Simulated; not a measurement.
C2H2, SMILES `C#C` (charge 0, multiplicity 1).

Cartesian coordinates (Å):
```xyz
4

C     -0.5490     0.2481     0.2324
C      0.5490     0.1466    -0.2324
H     -1.5241     0.3383     0.6452
H      1.5241     0.0565    -0.6452
```
Charge 0, spin multiplicity 1.

Frozen-core energies in cc-pVDZ from the program at a geometry from B3LYP-D3(BJ)/def2-TZVP; the HF reference has <S^2> = 0.00 and the T1 diagnostic is 0.012.

```csv
level,energy (Ha),difference from CCSDTQ (mHa)
HF,-76.82598,283.80
MP2,-77.08037,29.41
CCSD,-77.09758,12.21
CCSD(T),-77.10850,1.29
CCSDT,-77.10890,0.89
CCSDT(Q),-77.10989,-0.10
CCSDTQ,-77.10979,0.00
```
